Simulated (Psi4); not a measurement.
# HSE06/6-311+G(d,p) run of BN2H5 (SMILES NBN), part 2 of 2

Psi4 1.11.

### 3 The triplet, same level

Input file bh5n2.xyz:

```xyz
8
BH5N2
N     -0.971000     0.516500    -0.581100
B      0.194200     0.386600     0.200500
N      0.848200    -0.845200     0.401400
H     -1.426800    -0.244500    -1.053400
H     -1.423900     1.400900    -0.713700
H      0.649700     1.368600     0.718000
H      1.676700    -0.919800     0.960900
H      0.545000    -1.720300     0.011600
```

Input file run_ase.py:

```python
import numpy as np
from ase.calculators.psi4 import Psi4
from ase.io import read

a = read('bh5n2.xyz')
calc = Psi4(atoms=a, method='hse06', basis='6-311+G**', memory='1600MB', num_threads=1, charge=0, multiplicity=3, label='calc', reference='uks')
calc.psi4.set_options({'puream': True, 'e_convergence': 1e-09, 'd_convergence': 1e-08, 'scf_type': 'pk', 'dft_radial_points': 99, 'dft_spherical_points': 590, 'maxiter': 100})
a.calc = calc

forces = a.get_forces()
print(f'energy: {a.get_potential_energy():.6f} eV')
print('forces / eV A^-1')
print(np.round(forces, 5))
```

Command:

```console
$ python run_ase.py
```

calc.dat:

```text
gradient() will perform analytic gradient computation.

   => Loading Basis Set <=

    Name: 6-311+G**
    Role: ORBITAL
    Keyword: BASIS

         ---------------------------------------------------------
                                   SCF
                              UKS Reference
                        1 Threads,   1525 MiB Core
         ---------------------------------------------------------

  ==> Geometry <==

    Molecular point group: c1
    Full point group: C1

    Geometry (in Angstrom), charge = 0, multiplicity = 3:

       Center              X                  Y                   Z               Mass
    ------------   -----------------  -----------------  -----------------  -----------------
         N           -0.980971530905     0.527000920670    -0.572333917466    14.003074004430
         B            0.184228469095     0.397100920670     0.209266082534    11.009305360000
         N            0.838228469095    -0.834699079330     0.410166082534    14.003074004430
         H           -1.436771530905    -0.233999079330    -1.044633917466     1.007825032230
         H           -1.433871530905     1.411400920670    -0.704933917466     1.007825032230
         H            0.639728469095     1.379100920670     0.726766082534     1.007825032230
         H            1.666728469095    -0.909299079330     0.969666082534     1.007825032230
         H            0.535028469095    -1.709799079330     0.020366082534     1.007825032230

  Running in c1 symmetry.

  Rotational constants: A =      1.77914  B =      0.30367  C =      0.25940 [cm^-1]
  Rotational constants: A =  53337.33851  B =   9103.90542  C =   7776.56009 [MHz]
  Nuclear repulsion =   68.852594815844668

  Charge       = 0
  Multiplicity = 3
  Electrons    = 24
  Nalpha       = 13
  Nbeta        = 11

  ==> Algorithm <==

  SCF Algorithm Type is PK.
  DIIS enabled.
  MOM disabled.
  Fractional occupation disabled.
  Guess Type is SAD.
  Energy threshold   = 1.00e-09
  Density threshold  = 1.00e-08
  Integral threshold = 1.00e-12

  ==> Primary Basis <==

  Basis Set: 6-311+G**
    Blend: 6-311+G**
    Number of shells: 50
    Number of basis functions: 96
    Number of Cartesian functions: 99
    Spherical Harmonics?: true
    Max angular momentum: 2

  ==> DFT Potential <==

   => LibXC <=

    Version 7.1.2

   => Composite Functional: HSE06 <=

    HSE06 Hyb-GGA Exchange-Correlation Functional

    Deriv               =              1
    GGA                 =           TRUE
    Meta                =          FALSE

    Exchange Hybrid     =           TRUE
    MP2 Hybrid          =          FALSE

   => Exchange Functionals <=

    1.0000   short-range part of the PBE (default w=0 gives PBEh) [omega = 0.1100]
    -0.2500   short-range part of the PBE (default w=0 gives PBEh) [omega = 0.1100]

   => Exact (HF) Exchange <=

    -0.2500            HF,LR [omega = 0.1100]
    0.2500               HF

   => Correlation Functionals <=

    1.0000   Perdew, Burke & Ernzerhof

   => LibXC Density Thresholds  <==

    XC_HYB_GGA_XC_HSE06:  1.00E-15

   => Molecular Quadrature <=

    Radial Scheme          =       TREUTLER
    Pruning Scheme         =           NONE
    Nuclear Scheme         =       TREUTLER

    Blocking Scheme        =         OCTREE
    BS radius alpha        =              1
    Pruning alpha          =              1
    Radial Points          =             99
    Spherical Points       =            590
    Total Points           =         447556
    Total Blocks           =           3180
    Max Points             =            256
    Max Functions          =             96
    Weights Tolerance      =       1.00E-15

  ==> Integral Setup <==

  Using in-core PK algorithm.
   Calculation information:
      Number of atoms:                   8
      Number of AO shells:              50
      Number of primitives:             87
      Number of atomic orbitals:        99
      Number of basis functions:        96

      Integral cutoff                 1.00e-12
      Number of threads:                 1

  Performing in-core PK
  Using 32524488 doubles for integral storage.
  We computed 778211 shell quartets total.
  Whereas there are 813450 unique shell quartets.

  Computing range-separated integrals for PK
  We computed 778211 wK shell quartets total.
  Whereas there are 813450 wK unique shell quartets.

  ==> DiskJK: Disk-Based J/K Matrices <==

    J tasked:                  Yes
    K tasked:                  Yes
    wK tasked:                 Yes
    Omega:               1.100E-01
    Memory [MiB]:              648
    Schwarz Cutoff:          1E-12

  Cached 33.3% of DFT collocation blocks in 0.346 [GiB].

  Minimum eigenvalue in the overlap matrix is 1.2165105054E-03.
  Reciprocal condition number of the overlap matrix is 1.5136459429E-04.
    Using symmetric orthogonalization.

  ==> Pre-Iterations <==

  SCF Guess: Superposition of Atomic Densities via on-the-fly atomic UHF (no occupation information).

   -------------------------
    Irrep   Nso     Nmo
   -------------------------
     A         96      96
   -------------------------
    Total      96      96
   -------------------------

  ==> Iterations <==

                        Total Energy        Delta E     RMS |[F,P]|

   @UKS iter SAD:  -136.60468380752101   -1.36605e+02   0.00000e+00
   @UKS iter   1:  -136.66133163601157   -5.66478e-02   9.86684e-03 ADIIS/DIIS
   @UKS iter   2:  -136.10659512240892    5.54737e-01   1.43022e-02 ADIIS/DIIS
   @UKS iter   3:  -137.11350066348729   -1.00691e+00   1.38077e-03 ADIIS/DIIS
   @UKS iter   4:  -137.12238280065893   -8.88214e-03   9.59991e-04 ADIIS/DIIS
   @UKS iter   5:  -137.12639979069019   -4.01699e-03   1.59751e-04 ADIIS/DIIS
   @UKS iter   6:  -137.12665581994747   -2.56029e-04   8.08794e-05 DIIS
   @UKS iter   7:  -137.12660951059087    4.63094e-05   1.30718e-04 ADIIS/DIIS
   @UKS iter   8:  -137.12670898566120   -9.94751e-05   1.35301e-05 DIIS
   @UKS iter   9:  -137.12671036982087   -1.38416e-06   4.11321e-06 DIIS
   @UKS iter  10:  -137.12671048507235   -1.15251e-07   8.85994e-07 DIIS
   @UKS iter  11:  -137.12671049362865   -8.55630e-09   1.54879e-07 DIIS
   @UKS iter  12:  -137.12671049509242   -1.46377e-09   2.24647e-08 DIIS
   @UKS iter  13:  -137.12671049509868   -6.25278e-12   6.19297e-09 DIIS
  Energy and wave function converged.

  ==> Post-Iterations <==

   Electrons on quadrature grid:
      Nalpha   =   12.9999993412 ; deviation = -6.588e-07
      Nbeta    =   11.0000000545 ; deviation = 5.448e-08
      Ntotal   =   23.9999993956 ; deviation = -6.044e-07

   @Spin Contamination Metric:   2.914090062E-02
   @S^2 Expected:                2.000000000E+00
   @S^2 Observed:                2.029140901E+00
   @S   Expected:                1.000000000E+00
   @S   Observed:                1.000000000E+00

    Orbital Energies [Eh]
    ---------------------

    Alpha Occupied:

       1A    -14.478751     2A    -14.478725     3A     -6.829906
       4A     -0.998292     5A     -0.970362     6A     -0.629653
       7A     -0.609571     8A     -0.588493     9A     -0.536460
      10A     -0.446806    11A     -0.403406    12A     -0.391946
      13A     -0.069873

    Alpha Virtual:

      14A     -0.038204    15A     -0.033535    16A     -0.015884
      17A      0.007717    18A      0.039714    19A      0.040378
      20A      0.065880    21A      0.085947    22A      0.087059
      23A      0.091121    24A      0.103596    25A      0.113431
      26A      0.114207    27A      0.153087    28A      0.161787
      29A      0.193209    30A      0.203446    31A      0.295986
      32A      0.313707    33A      0.350887    34A      0.383609
      35A      0.424026    36A      0.448056    37A      0.486533
      38A      0.494724    39A      0.532830    40A      0.575529
      41A      0.607667    42A      0.673220    43A      0.700854
      44A      0.728300    45A      0.730877    46A      0.757095
      47A      0.795634    48A      0.821777    49A      0.860338
      50A      0.977714    51A      0.997997    52A      1.107298
      53A      1.113429    54A      1.139605    55A      1.268063
      56A      1.363380    57A      1.505836    58A      1.537014
      59A      1.551791    60A      1.602927    61A      1.640746
      62A      1.643412    63A      1.709964    64A      1.774672
      65A      1.867070    66A      1.936681    67A      1.983444
      68A      2.021685    69A      2.105284    70A      2.126379
      71A      2.246340    72A      2.250649    73A      2.402750
      74A      2.412954    75A      2.416744    76A      2.433649
      77A      2.489013    78A      2.584243    79A      2.666420
      80A      2.713370    81A      2.730074    82A      2.781615
      83A      2.784390    84A      2.965035    85A      2.967321
      86A      3.066521    87A      3.367267    88A      3.718803
      89A      3.726973    90A      4.472990    91A      4.679801
      92A      4.718265    93A      4.733125    94A     14.702401
      95A     35.560263    96A     35.598512

    Beta Occupied:

       1A    -14.463693     2A    -14.463676     3A     -6.832400
       4A     -0.963116     5A     -0.930743     6A     -0.620813
       7A     -0.598359     8A     -0.575407     9A     -0.523600
      10A     -0.400633    11A     -0.363576

    Beta Virtual:

      12A     -0.255210    13A     -0.031185    14A     -0.013723
      15A     -0.011227    16A      0.002076    17A      0.025729
      18A      0.059122    19A      0.062516    20A      0.086791
      21A      0.103913    22A      0.109058    23A      0.112382
      24A      0.129059    25A      0.133777    26A      0.144025
      27A      0.166160    28A      0.179368    29A      0.204386
      30A      0.221288    31A      0.304639    32A      0.331891
      33A      0.349196    34A      0.398091    35A      0.430590
      36A      0.457552    37A      0.502459    38A      0.508484
      39A      0.547743    40A      0.591914    41A      0.613316
      42A      0.686079    43A      0.746518    44A      0.748205
      45A      0.750019    46A      0.783963    47A      0.807577
      48A      0.833281    49A      0.877766    50A      0.999245
      51A      1.013688    52A      1.126232    53A      1.130895
      54A      1.142206    55A      1.272520    56A      1.370045
      57A      1.515306    58A      1.543412    59A      1.559888
      60A      1.615290    61A      1.645741    62A      1.653564
      63A      1.720237    64A      1.781295    65A      1.863811
      66A      1.950099    67A      2.010560    68A      2.039404
      69A      2.109981    70A      2.135675    71A      2.286634
      72A      2.289528    73A      2.417353    74A      2.441527
      75A      2.451665    76A      2.457686    77A      2.494640
      78A      2.587899    79A      2.673054    80A      2.725982
      81A      2.738187    82A      2.790536    83A      2.797300
      84A      2.989770    85A      2.993844    86A      3.077096
      87A      3.376571    88A      3.780643    89A      3.788613
      90A      4.485701    91A      4.696577    92A      4.735620
      93A      4.745287    94A     14.699191    95A     35.577708
      96A     35.615934

    Final Occupation by Irrep:
              A
    DOCC [    11 ]
    SOCC [     2 ]
    NA   [    13 ]
    NB   [    11 ]

  @UKS Final Energy:  -137.12671049509868

   => Energetics <=

    Nuclear Repulsion Energy =             68.8525948158446681
    One-Electron Energy =                -318.8457507979420598
    Two-Electron Energy =                 128.0336028209316623
    DFT Exchange-Correlation Energy =     -15.1671573339329573
    Empirical Dispersion Energy =           0.0000000000000000
    VV10 Nonlocal Energy =                  0.0000000000000000
    Total Energy =                       -137.1267104950986777

  UHF NO Occupations:
  HONO-2 :   11  A 1.9864431
  HONO-1 :   12  A 1.0000000
  HONO-0 :   13  A 1.0000000
  LUNO+0 :   14  A 0.0135569
  LUNO+1 :   15  A 0.0004111
  LUNO+2 :   16  A 0.0003650
  LUNO+3 :   17  A 0.0001324

Computation Completed

Properties will be evaluated at   0.000000,   0.000000,   0.000000 [a0]

Properties computed using the SCF density matrix

 Multipole Moments:

 ------------------------------------------------------------------------------------
     Multipole            Electronic (a.u.)      Nuclear  (a.u.)        Total (a.u.)
 ------------------------------------------------------------------------------------

 L = 1.  Multiply by 2.5417464519 to convert [e a0] to [Debye]
 Dipole X            :          0.6276047           -0.2026103            0.4249944
 Dipole Y            :          1.3510189           -0.4364850            0.9145339
 Dipole Z            :          0.7123086           -0.2298172            0.4824914
 Magnitude           :                                                    1.1179403

 ------------------------------------------------------------------------------------

	total time  =         60 seconds =       1.00 minutes

         ------------------------------------------------------------
                                   SCF GRAD
         ------------------------------------------------------------

  ==> Geometry <==

    Molecular point group: c1
    Full point group: C1

    Geometry (in Angstrom), charge = 0, multiplicity = 3:

       Center              X                  Y                   Z               Mass
    ------------   -----------------  -----------------  -----------------  -----------------
         N           -0.980971530905     0.527000920670    -0.572333917466    14.003074004430
         B            0.184228469095     0.397100920670     0.209266082534    11.009305360000
         N            0.838228469095    -0.834699079330     0.410166082534    14.003074004430
         H           -1.436771530905    -0.233999079330    -1.044633917466     1.007825032230
         H           -1.433871530905     1.411400920670    -0.704933917466     1.007825032230
         H            0.639728469095     1.379100920670     0.726766082534     1.007825032230
         H            1.666728469095    -0.909299079330     0.969666082534     1.007825032230
         H            0.535028469095    -1.709799079330     0.020366082534     1.007825032230

  Nuclear repulsion =   68.852594815844668

  ==> Basis Set <==

  Basis Set: 6-311+G**
    Blend: 6-311+G**
    Number of shells: 50
    Number of basis functions: 96
    Number of Cartesian functions: 99
    Spherical Harmonics?: true
    Max angular momentum: 2

  ==> DirectJKGrad: Integral-Direct SCF Gradients <==

    Gradient:                    1
    J tasked:                  Yes
    K tasked:                  Yes
    wK tasked:                 Yes
    Omega:               1.100E-01
    Integrals threads:           1
    Schwarz Cutoff:          1E-12

  ==> DFT Potential <==

   => LibXC <=

    Version 7.1.2

   => Composite Functional: HSE06 <=

    HSE06 Hyb-GGA Exchange-Correlation Functional

    Deriv               =              1
    GGA                 =           TRUE
    Meta                =          FALSE

    Exchange Hybrid     =           TRUE
    MP2 Hybrid          =          FALSE

   => Exchange Functionals <=

    1.0000   short-range part of the PBE (default w=0 gives PBEh) [omega = 0.1100]
    -0.2500   short-range part of the PBE (default w=0 gives PBEh) [omega = 0.1100]

   => Exact (HF) Exchange <=

    -0.2500            HF,LR [omega = 0.1100]
    0.2500               HF

   => Correlation Functionals <=

    1.0000   Perdew, Burke & Ernzerhof

   => LibXC Density Thresholds  <==

    XC_HYB_GGA_XC_HSE06:  1.00E-15

   => Molecular Quadrature <=

    Radial Scheme          =       TREUTLER
    Pruning Scheme         =           NONE
    Nuclear Scheme         =       TREUTLER

    Blocking Scheme        =         OCTREE
    BS radius alpha        =              1
    Pruning alpha          =              1
    Radial Points          =             99
    Spherical Points       =            590
    Total Points           =         447556
    Total Blocks           =           3180
    Max Points             =            256
    Max Functions          =             96
    Weights Tolerance      =       1.00E-15

  -Total Gradient:
     Atom            X                  Y                   Z
    ------   -----------------  -----------------  -----------------
       1       -0.009182049607     0.009215701106    -0.004480450155
       2       -0.010325184906    -0.022239480857    -0.011720918337
       3        0.010707951744    -0.005842668557     0.006224557541
       4        0.006179239729     0.017389126250     0.007855735500
       5        0.008931323841    -0.019697691528     0.002152365173
       6        0.002507105145     0.005413681306     0.002850211843
       7       -0.017826340152     0.000380413763    -0.012287633047
       8        0.009006758880     0.015378339264     0.009404771090

	total time  =         11 seconds =       0.18 minutes
```

The script printed:

```text
energy: -3731.407854 eV
forces / eV A^-1
[[ 0.47216 -0.47389  0.23039]
 [ 0.53094  1.1436   0.60271]
 [-0.55063  0.30044 -0.32008]
 [-0.31775 -0.89418 -0.40396]
 [-0.45927  1.0129  -0.11068]
 [-0.12892 -0.27838 -0.14656]
 [ 0.91667 -0.01956  0.63186]
 [-0.46315 -0.79079 -0.48361]]
```

Run time: 73 s. Hardware: 1 thread of AMD EPYC 7B13 (Zen 3), shared host; peak memory 0.85 GiB.

### 4 Results

What follows sums up all 2 parts.

At HSE06/6-311+G**:

| quantity | value |
| --- | --- |
| singlet: total energy | -137.33517 Eh |
| singlet: dipole moment | 1.35 D |
| singlet: HOMO energy | -6.52 eV |
| singlet: LUMO energy | -0.15 eV |
| singlet: HOMO–LUMO gap | 6.37 eV |
| singlet: largest force on an atom | 0.156 eV/Å |
| triplet: total energy | -137.12671 Eh |
| triplet: dipole moment | 2.84 D |
| triplet: HOMO energy (highest over α and β) | -1.90 eV |
| triplet: ⟨S²⟩ | 2.029 |
| triplet: largest force on an atom | 1.397 eV/Å |
| vertical energy of the triplet above the singlet | 5.672 eV |

What this shows: At this shape the triplet lies 5.67 eV (547 kJ/mol) above the singlet. Mulliken charges (singlet) run from -0.66 on N1 to +0.36 on B2; in a basis this large or diffuse they mean little.
